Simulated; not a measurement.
# C3H6N2O: molecular dynamics

The plan is to follow the molecule's vibrations and see whether its bonds hold. The start is relaxed first. Runs: 250 steps of 0.5 fs at constant energy, with velocities drawn for 300 K; 40 steps of 2.5 fs at constant energy (fourth-order Milne integrator), with velocities drawn for 1000 K. SMILES of the start: CN1CN=C1O.

Method: RKS PBE0-D4/STO-3G.

## 1. The starting structure

Bond lengths: C1–N2 1.443 Å, N2–C3 1.426 Å, C3–N4 1.433 Å, N2–C5 1.342 Å, N4–C5 1.289 Å, C5–O6 1.338 Å, C1–H7 1.043 Å, C1–H8 1.103 Å, C1–H9 1.160 Å, C3–H10 1.128 Å, C3–H11 1.069 Å, O6–H12 0.950 Å. Angles (14 of 20 angles, heavy atoms first): C1–N2–C3 119.2°, C1–N2–C5 123.3°, C3–N2–C5 85.6°, N2–C3–N4 88.1°, C3–N4–C5 87.3°, N2–C5–N4 98.1°, N2–C5–O6 128.0°, N4–C5–O6 133.8°, N2–C1–H7 112.6°, N2–C1–H8 107.6°, N2–C1–H9 108.1°, N2–C3–H10 110.1°, N2–C3–H11 115.1°, N4–C3–H10 110.7°.

Coordinates:

```xyz
12

C    -0.4198   -1.0393    0.9941
N     0.4199   -0.0714    0.3308
C     0.9067   -0.3553   -0.9788
N     0.5032    0.9650   -1.3629
C    -0.0476    1.0680   -0.2022
O    -0.8007    2.0049    0.3859
H     0.0852   -1.9245    1.2139
H    -1.2971   -1.2159    0.3497
H    -0.8250   -0.5579    1.9692
H     2.0313   -0.4396   -0.9635
H     0.4513   -1.1945   -1.4594
H    -0.9304    2.7052   -0.2428
```

## 2. Relaxing the start

Input file input.yaml:

```yaml
crystal:
  periodic: [false, false, false]
  atoms:
    - { symbol: C, position_ang: [-0.4198, -1.0393, 0.9941] }
    - { symbol: "N", position_ang: [0.4199, -0.0714, 0.3308] }
    - { symbol: C, position_ang: [0.9067, -0.3553, -0.9788] }
    - { symbol: "N", position_ang: [0.5032, 0.965, -1.3629] }
    - { symbol: C, position_ang: [-0.0476, 1.068, -0.2022] }
    - { symbol: O, position_ang: [-0.8007, 2.0049, 0.3859] }
    - { symbol: H, position_ang: [0.0852, -1.9245, 1.2139] }
    - { symbol: H, position_ang: [-1.2971, -1.2159, 0.3497] }
    - { symbol: H, position_ang: [-0.825, -0.5579, 1.9692] }
    - { symbol: H, position_ang: [2.0313, -0.4396, -0.9635] }
    - { symbol: H, position_ang: [0.4513, -1.1945, -1.4594] }
    - { symbol: H, position_ang: [-0.9304, 2.7052, -0.2428] }
basis:
  gaussian: { orbitals: STO-3G }
hamiltonian:
  xc: pbe0
  dispersion: d4
relax:
  f_tol: 0.02
  max_steps: 40
scf:
  lower_state_search: "off"
```

Run with:

```console
$ dft run input.yaml --threads 1 --pin off --max-ram 2048MiB --backend cpu --events-out ev --progress --plain --runs-dir out
```

The program printed (excerpt; [...] marks lines left out):

```text
Warning: RAYON_NUM_THREADS=1 ignored (pool sized by the plan → 1); use --threads N
[...]
Functional definition: PBE0
[...]
563 factors; integrals over basis functions are off by at most 9.9e-6 eV
[...]
mean field -8118.27671669 eV, -298.3411665728 hartree, gradient 2.7e-6 eV, S^2 0.000000; 0 other end points of the search recorded, 0 dependent functions left out
[...]
reference -8118.27673478 eV, -298.3411672374 hartree; 23, 23 occupied and 13, 13 virtual orbitals, 563 factors
relax step   1: F+E_penalty+E_count = -8118.47700501 eV  Δ(F+E_penalty+E_count) = +0.000e0 eV  max|allowed force component| = 6.761e0 eV/Å  Δτ_max = 0.0000 Å  (14 SCF iters, accepted)
[...]
relax step   3: F+E_penalty+E_count = -8119.91016826 eV  Δ(F+E_penalty+E_count) = -1.288e-1 eV  max|allowed force component| = 5.315e-1 eV/Å  Δτ_max = 0.0817 Å  (18 SCF iters, accepted)
[...]
relax step   5: F+E_penalty+E_count = -8119.94265739 eV  Δ(F+E_penalty+E_count) = -1.025e-2 eV  max|allowed force component| = 2.020e-1 eV/Å  Δτ_max = 0.0324 Å  (19 SCF iters, accepted)
[...]
relax step   7: F+E_penalty+E_count = -8119.94946547 eV  Δ(F+E_penalty+E_count) = -6.808e-3 eV  max|allowed force component| = 4.812e-2 eV/Å  Δτ_max = 0.0375 Å  (19 SCF iters, accepted)
[...]
relax step   9: F+E_penalty+E_count = -8119.95041824 eV  Δ(F+E_penalty+E_count) = -2.569e-5 eV  max|allowed force component| = 7.052e-2 eV/Å  Δτ_max = 0.0129 Å  (20 SCF iters, accepted)
[...]
relax step  10: F+E_penalty+E_count = -8119.95053492 eV  Δ(F+E_penalty+E_count) = -1.167e-4 eV  max|allowed force component| = 1.772e-2 eV/Å  Δτ_max = 0.0062 Å  (14 SCF iters, accepted)
Total energy: -8119.95055292 eV, -298.4026789197 hartree
Atom 0 at    -0.472938    -1.052398     1.030621 Å, force     0.005425     0.009362     0.010054 eV/Å
Atom 1 at     0.509632    -0.074238     0.446162 Å, force    -0.005257    -0.017717     0.002936 eV/Å
Atom 2 at     0.974611    -0.355007    -0.994299 Å, force    -0.004978     0.001048    -0.001846 eV/Å
Atom 3 at     0.441362     1.023987    -1.444785 Å, force     0.000029     0.012382     0.008405 eV/Å
Atom 4 at    -0.053202     1.112931    -0.195560 Å, force    -0.005497    -0.007702    -0.009516 eV/Å
Atom 5 at    -0.800730     2.079152     0.446039 Å, force     0.004873    -0.002860    -0.005147 eV/Å
Atom 6 at     0.076169    -1.958166     1.330267 Å, force     0.003103    -0.000764    -0.000373 eV/Å
Atom 7 at    -1.280582    -1.336780     0.331883 Å, force     0.002767     0.005966    -0.007742 eV/Å
Atom 8 at    -0.919065    -0.594908     1.926854 Å, force     0.001152    -0.000062    -0.000416 eV/Å
Atom 9 at     2.070671    -0.475187    -1.083149 Å, force    -0.000893    -0.000838     0.002049 eV/Å
Atom 10 at     0.447373    -1.202303    -1.472010 Å, force     0.001679    -0.002573     0.001116 eV/Å
Atom 11 at    -0.916302     2.777617    -0.288023 Å, force    -0.002403     0.003757     0.000478 eV/Å
Dipole moment:    -0.271704    -0.163714     0.082685 e Å
Checks for a lower state left out: stability, starts, cluster_reference, orbital_swaps, neighbouring_geometries, increment
```

Run time: 22 s. Hardware: 1 thread of Arm Neoverse V1, shared host; peak memory 0.12 GiB.

The steps of the relaxation:

```
step  energy from step 1 (eV)  largest force component (eV/Å)
   1                   0.0000                          6.7607
   2                  -1.3043                          2.0596
   3                  -1.4332                          0.5315
   4                  -1.4554                          0.3814
   5                  -1.4657                          0.2020
  6x                  -1.4628                          0.4133
   7                  -1.4725                          0.0481
   8                  -1.4734                          0.0248
   9                  -1.4734                          0.0705
  10                  -1.4735                          0.0177
```

Step 1 is the start. 1 step was tried and not accepted (marked x).

After: Bond lengths: C1–N2 1.505 Å, N2–C3 1.539 Å, C3–N4 1.546 Å, N2–C5 1.462 Å, N4–C5 1.347 Å, C5–O6 1.380 Å, C1–H7 1.101 Å, C1–H8 1.105 Å, C1–H9 1.101 Å, C3–H10 1.106 Å, C3–H11 1.106 Å, O6–H12 1.020 Å. Angles (14 of 20 angles, heavy atoms first): C1–N2–C3 116.2°, C1–N2–C5 116.5°, C3–N2–C5 81.6°, N2–C3–N4 90.3°, C3–N4–C5 85.1°, N2–C5–N4 102.2°, N2–C5–O6 125.0°, N4–C5–O6 132.6°, N2–C1–H7 108.4°, N2–C1–H8 113.5°, N2–C1–H9 108.1°, N2–C3–H10 113.2°, N2–C3–H11 113.6°, N4–C3–H10 114.5°.

## 3. Run 1

250 steps of 0.5 fs at constant energy, with velocities drawn for 300 K, from the relaxed start. H is given a mass of 2.014 u.

Input file input.yaml:

```yaml
crystal:
  periodic: [false, false, false]
  atoms:
    - { symbol: C, position_ang: [-0.472938, -1.052398, 1.030621] }
    - { symbol: "N", position_ang: [0.509632, -0.074238, 0.446162] }
    - { symbol: C, position_ang: [0.974611, -0.355007, -0.994299] }
    - { symbol: "N", position_ang: [0.441362, 1.023987, -1.444785] }
    - { symbol: C, position_ang: [-0.053202, 1.112931, -0.19556] }
    - { symbol: O, position_ang: [-0.80073, 2.079152, 0.446039] }
    - { symbol: H, position_ang: [0.076169, -1.958166, 1.330267] }
    - { symbol: H, position_ang: [-1.280582, -1.33678, 0.331883] }
    - { symbol: H, position_ang: [-0.919065, -0.594908, 1.926854] }
    - { symbol: H, position_ang: [2.070671, -0.475187, -1.083149] }
    - { symbol: H, position_ang: [0.447373, -1.202303, -1.47201] }
    - { symbol: H, position_ang: [-0.916302, 2.777617, -0.288023] }
basis:
  gaussian: { orbitals: STO-3G }
hamiltonian:
  xc: pbe0
  dispersion: d4
md:
  timestep: 0.5
  n_steps: 250
  ensemble: nve
  temperature: 300.0
  initial_velocities: maxwell_boltzmann
  seed: 676546
  masses: [{ species: H, mass: 2.014 }]
scf:
  lower_state_search: "off"
```

Run with:

```console
$ dft run input.yaml --threads 1 --pin off --max-ram 2048MiB --backend cpu --events-out ev --progress --plain --runs-dir out
```

The program printed (excerpt; [...] marks lines left out):

```text
Warning: RAYON_NUM_THREADS=1 ignored (pool sized by the plan → 1); use --threads N
[...]
[... 1 set-up line as earlier in the session ...]
[...]
562 factors; integrals over basis functions are off by at most 1.1e-5 eV
[...]
mean field -8119.75220793 eV, -298.3953898758 hartree, gradient 3.2e-6 eV, S^2 0.000000; 0 other end points of the search recorded, 0 dependent functions left out
[...]
reference -8119.75222612 eV, -298.3953905443 hartree; 23, 23 occupied and 13, 13 virtual orbitals, 562 factors
md step     0: t =     0.00 fs  T =   300.0 K  F+E_penalty+E_count = -8119.95051592 eV  E_kin = 0.387780 eV  conserved = -8119.56273592 eV  (14 SCF iters)
[...]
md step    18: t =     9.00 fs  T =    83.4 K  F+E_penalty+E_count = -8119.66971838 eV  E_kin = 0.107766 eV  conserved = -8119.56195239 eV  (14 SCF iters)
[...]
md step    36: t =    18.00 fs  T =   173.5 K  F+E_penalty+E_count = -8119.78654027 eV  E_kin = 0.224260 eV  conserved = -8119.56227981 eV  (21 SCF iters)
[...]
md step    54: t =    27.00 fs  T =   143.1 K  F+E_penalty+E_count = -8119.74734693 eV  E_kin = 0.185008 eV  conserved = -8119.56233852 eV  (21 SCF iters)
[...]
md step    71: t =    35.50 fs  T =   112.4 K  F+E_penalty+E_count = -8119.70743278 eV  E_kin = 0.145327 eV  conserved = -8119.56210626 eV  (14 SCF iters)
md step    72: t =    36.00 fs  T =   119.3 K  F+E_penalty+E_count = -8119.71631570 eV  E_kin = 0.154181 eV  conserved = -8119.56213498 eV  (14 SCF iters)
```

## 4. The output, continued: dynamics from the start

The log, continued (excerpt; [...] marks lines left out):

```text
md step    73: t =    36.50 fs  T =   127.7 K  F+E_penalty+E_count = -8119.72719036 eV  E_kin = 0.165010 eV  conserved = -8119.56217986 eV  (14 SCF iters)
[...]
md step    97: t =    48.50 fs  T =    92.9 K  F+E_penalty+E_count = -8119.68209890 eV  E_kin = 0.120076 eV  conserved = -8119.56202272 eV  (14 SCF iters)
[...]
md step   121: t =    60.50 fs  T =   145.1 K  F+E_penalty+E_count = -8119.74962714 eV  E_kin = 0.187505 eV  conserved = -8119.56212256 eV  (21 SCF iters)
[...]
md step   145: t =    72.50 fs  T =   123.4 K  F+E_penalty+E_count = -8119.72164499 eV  E_kin = 0.159480 eV  conserved = -8119.56216533 eV  (14 SCF iters)
[...]
md step   169: t =    84.50 fs  T =   164.3 K  F+E_penalty+E_count = -8119.77476314 eV  E_kin = 0.212392 eV  conserved = -8119.56237117 eV  (21 SCF iters)
md step   170: t =    85.00 fs  T =   159.4 K  F+E_penalty+E_count = -8119.76831311 eV  E_kin = 0.205977 eV  conserved = -8119.56233654 eV  (21 SCF iters)
md step   171: t =    85.50 fs  T =   153.5 K  F+E_penalty+E_count = -8119.76070701 eV  E_kin = 0.198412 eV  conserved = -8119.56229498 eV  (21 SCF iters)
```

## 5. The log goes on: dynamics from the start

Output, continued (excerpt; [...] marks lines left out):

```text
md step   172: t =    86.00 fs  T =   147.3 K  F+E_penalty+E_count = -8119.75259027 eV  E_kin = 0.190337 eV  conserved = -8119.56225306 eV  (20 SCF iters)
[...]
md step   191: t =    95.50 fs  T =   193.9 K  F+E_penalty+E_count = -8119.81306682 eV  E_kin = 0.250675 eV  conserved = -8119.56239137 eV  (21 SCF iters)
[...]
md step   210: t =   105.00 fs  T =   122.8 K  F+E_penalty+E_count = -8119.72088260 eV  E_kin = 0.158727 eV  conserved = -8119.56215555 eV  (21 SCF iters)
[...]
md step   229: t =   114.50 fs  T =   166.4 K  F+E_penalty+E_count = -8119.77730452 eV  E_kin = 0.215041 eV  conserved = -8119.56226379 eV  (21 SCF iters)
[...]
md step   248: t =   124.00 fs  T =   166.3 K  F+E_penalty+E_count = -8119.77733937 eV  E_kin = 0.215013 eV  conserved = -8119.56232670 eV  (14 SCF iters)
[...]
Atom 4 at    -0.056093     1.116467    -0.191926 Å, force     0.356010    -0.890446     0.593256 eV/Å
Atom 5 at    -0.738428     2.100997     0.451566 Å, force    -0.808428     0.589872     0.286706 eV/Å
Atom 6 at    -0.014369    -2.005123     1.268652 Å, force     0.461848    -0.139185     0.104911 eV/Å
Atom 7 at    -1.268092    -1.298371     0.213297 Å, force     0.368644     0.250453     0.413207 eV/Å
Atom 8 at    -0.922096    -0.583252     1.840292 Å, force    -0.548460    -0.128144     0.515629 eV/Å
Atom 9 at     2.087116    -0.446777    -0.985606 Å, force    -0.070452     0.207740    -0.650654 eV/Å
Atom 10 at     0.478137    -1.239261    -1.343621 Å, force    -0.006034    -0.259769    -0.537606 eV/Å
Atom 11 at    -1.113911     2.643265    -0.326761 Å, force     0.122676     0.172206     0.098698 eV/Å
Dipole moment:    -0.327564    -0.163668     0.046294 e Å
Checks for a lower state left out: stability, starts, cluster_reference, orbital_swaps, neighbouring_geometries, increment
```

Wall time 7.8 min (1 thread of Arm Neoverse V1, shared host); peak memory 0.089 GiB.

## 6. What the atoms did

One step in 13; energies are changes from step 0:

```
time (fs)  T (K)  potential energy change (meV/atom)  total energy change (meV/atom)
      0.0    300                                 0.0                            0.00
      6.5     88                                22.9                            0.06
     13.0    195                                11.3                            0.02
     19.5    152                                16.0                            0.04
     26.0    145                                16.7                            0.03
     32.5    109                                20.6                            0.04
     39.0    171                                13.9                            0.03
     45.5    139                                17.3                            0.04
     52.0    130                                18.3                            0.04
     58.5    173                                13.7                            0.03
     65.0    144                                16.8                            0.03
     71.5    127                                18.7                            0.04
     78.0    169                                14.1                            0.03
     84.5    164                                14.6                            0.03
     91.0    124                                19.0                            0.05
     97.5    216                                 9.1                            0.02
    104.0    131                                18.3                            0.04
    110.5    168                                14.2                            0.03
    117.0    157                                15.5                            0.04
    123.5    168                                14.3                            0.03
    125.0    161                                15.0                            0.03
```

time (fs), T (K) and a bar:
```
      0.0        300 ##############################
      5.5        114 ###
     11.0        139 #######
     16.5        193 ##############
     21.5        128 #####
     27.0        143 #######
     32.5        109 ##
     38.0        156 #########
     43.5        171 ###########
     49.0         93 
     54.5        162 ##########
     60.0        151 ########
     65.0        144 #######
     70.5        131 #####
     76.0        151 ########
     81.5        167 ###########
     87.0        136 ######
     92.5        135 ######
     98.0        214 ##################
    103.5        136 ######
    108.5        145 #######
    114.0        168 ###########
    119.5        156 #########
    125.0        161 ##########
```

Maxima of the velocity power spectrum (cm⁻¹, relative height; resolution about 530 cm⁻¹): 1070 (100), 2540 (10).

## 7. Positions and forces

Positions (Å) and forces (eV/Å):

```xyz
12
time_fs=15.5 T=203 dE=0.1260
C    -0.453   -1.084    1.050    0.049    0.294    1.284
N     0.494   -0.094    0.440    0.117    0.849   -0.524
C     0.963   -0.365   -0.998   -0.924    0.365   -0.051
N     0.502    1.062   -1.440   -0.015   -0.353    0.690
C    -0.051    1.141   -0.205    0.482   -1.134    0.159
O    -0.818    2.100    0.430    0.004   -0.227    0.016
H     0.039   -2.034    1.335    0.396    0.372   -0.349
H    -1.296   -1.343    0.411   -0.642    0.025   -0.315
H    -0.798   -0.632    2.011   -0.163   -0.212   -0.654
H     2.038   -0.591   -1.075    0.186   -0.005   -0.177
H     0.321   -1.125   -1.492    0.405   -0.087   -0.019
H    -1.069    2.720   -0.337    0.105    0.114   -0.059
12
time_fs=31.0 T=119 dE=0.2345
C    -0.457   -1.067    1.083    0.312    0.535   -0.064
N     0.469   -0.069    0.422   -0.244   -1.030    0.648
C     0.922   -0.365   -1.025    0.604   -0.155    0.421
N     0.553    1.072   -1.392   -0.731    0.304   -0.627
C    -0.044    1.117   -0.181    0.318    0.530   -1.076
O    -0.823    2.076    0.407   -0.436    0.424    0.210
H     0.230   -1.923    1.162   -0.706   -0.497    0.593
H    -1.353   -1.308    0.485    0.117   -0.211   -0.263
H    -0.839   -0.690    2.065    0.763   -0.246   -0.469
H     1.993   -0.601   -1.145    0.220    0.059    0.265
H     0.352   -1.165   -1.538   -0.364    0.269    0.126
H    -1.049    2.671   -0.394    0.149    0.016    0.235
12
time_fs=47.0 T=109 dE=0.2479
C    -0.433   -1.083    1.074   -1.211   -0.183    0.081
N     0.462   -0.096    0.414    0.496    0.225    0.176
C     0.943   -0.362   -0.983    0.427    0.458   -1.080
N     0.536    1.093   -1.435    0.156   -0.843    1.023
C    -0.027    1.128   -0.202   -0.727    0.714   -0.033
O    -0.854    2.072    0.401    0.238   -0.223    0.051
H     0.015   -2.059    1.299    0.875    0.017   -0.580
H    -1.364   -1.310    0.481    0.445    0.458    0.680
H    -0.633   -0.680    2.075   -0.776    0.275   -0.015
H     2.025   -0.618   -1.051   -0.390   -0.043   -0.165
H     0.271   -1.053   -1.512    0.282   -0.580   -0.195
H    -0.954    2.788   -0.325    0.185   -0.275    0.055
12
time_fs=62.5 T=137 dE=0.2117
C    -0.460   -1.066    1.100   -0.499    0.292   -1.460
N     0.485   -0.087    0.432   -0.358    0.208   -0.696
C     0.967   -0.358   -1.046    0.190   -0.438    1.541
N     0.524    1.058   -1.413   -0.062    0.456   -1.058
C    -0.054    1.127   -0.207    0.045   -0.707    0.723
O    -0.874    2.064    0.407    0.486   -0.121   -0.135
H     0.135   -1.992    1.144   -0.505   -0.153    0.562
H    -1.432   -1.226    0.560    0.840   -0.173   -0.118
H    -0.775   -0.657    2.063    0.538   -0.088    0.654
H     2.054   -0.598   -1.100   -0.195    0.453    0.021
H     0.430   -1.187   -1.552   -0.361    0.307    0.016
H    -0.786    2.862   -0.224   -0.118   -0.036   -0.051
12
time_fs=78.0 T=169 dE=0.1697
C    -0.472   -1.028    1.064    0.710   -0.979    0.307
N     0.477   -0.085    0.414    0.052    0.433    0.832
C     0.982   -0.355   -0.978   -0.272    0.337   -1.345
N     0.480    1.045   -1.435    0.096   -0.161   -0.516
C    -0.072    1.103   -0.220    0.227   -0.373    0.636
O    -0.839    2.039    0.419   -0.047    0.655    0.029
H     0.026   -2.000    1.231    0.131    0.063   -0.411
H    -1.363   -1.205    0.448   -0.521    0.036    0.250
H    -0.676   -0.683    2.089   -0.584    0.452   -0.237
H     2.074   -0.415   -1.091    0.261   -0.481    0.232
H     0.439   -1.158   -1.516    0.293   -0.071    0.121
H    -0.700    2.837   -0.204   -0.345    0.089    0.102
12
time_fs=94.0 T=160 dE=0.1815
C    -0.483   -1.059    1.040    0.218    1.013    0.812
N     0.495   -0.067    0.451    0.319   -0.651   -1.049
C     1.015   -0.337   -1.009   -0.797   -0.508    1.260
N     0.429    1.022   -1.484    0.105   -0.223    1.386
C    -0.063    1.096   -0.208   -0.259    1.111   -0.948
O    -0.803    2.070    0.454    0.093   -0.274   -0.050
H     0.003   -2.032    1.195    0.204    0.109    0.227
H    -1.395   -1.218    0.479   -0.590   -0.115   -0.940
H    -0.807   -0.589    1.990    0.256   -0.562    0.053
H     2.103   -0.486   -0.954    0.365    0.381   -0.506
H     0.540   -1.228   -1.463   -0.071    0.102   -0.125
H    -0.881    2.842   -0.211    0.155   -0.383   -0.119
12
time_fs=109.5 T=158 dE=0.1833
C    -0.503   -1.028    1.017    0.599    0.090   -0.217
N     0.506   -0.065    0.437   -0.177    0.068    1.383
C     0.997   -0.372   -0.966    0.089    1.040   -0.985
N     0.417    0.975   -1.454   -0.545    0.614   -0.165
C    -0.053    1.122   -0.197    0.307   -0.526   -0.422
O    -0.772    2.092    0.473   -0.067    0.030   -0.309
H     0.073   -1.928    1.205    0.053   -0.846    0.097
H    -1.314   -1.239    0.307   -0.309   -0.141    0.020
H    -0.908   -0.698    1.989    0.091    0.424   -0.284
H     2.086   -0.314   -1.142    0.253   -0.454    0.627
H     0.587   -1.245   -1.488   -0.365   -0.349    0.141
H    -1.037    2.716   -0.292    0.071    0.049    0.115
12
time_fs=125.0 T=161 dE=0.1802
C    -0.477   -1.062    0.971   -0.647    0.480   -0.555
N     0.549   -0.060    0.496    0.062    0.243   -1.191
C     0.985   -0.339   -0.979    0.144   -0.117    1.163
N     0.362    0.996   -1.455    0.566   -0.408   -0.241
C    -0.056    1.117   -0.192    0.356   -0.890    0.593
O    -0.738    2.101    0.452   -0.808    0.590    0.287
H    -0.014   -2.005    1.269    0.462   -0.139    0.105
H    -1.268   -1.298    0.213    0.369    0.251    0.413
H    -0.922   -0.583    1.840   -0.548   -0.128    0.516
H     2.087   -0.447   -0.986   -0.070    0.208   -0.651
H     0.478   -1.239   -1.344   -0.006   -0.260   -0.538
H    -1.114    2.643   -0.327    0.123    0.172    0.099
```

On run 1: The temperature starts at 300 K and averages 154 K in the second half, where it ranges from 120 to 216 K; a mean near half the start is what vibrations about a minimum give, since they share energy equally between motion and strain. The total energy strays from its start by at most 0.07 meV/atom, 0.4 % of the mean kinetic energy, so a step of 0.5 fs is short enough over this time. The bonds all hold.

[end of part 1 of 2]
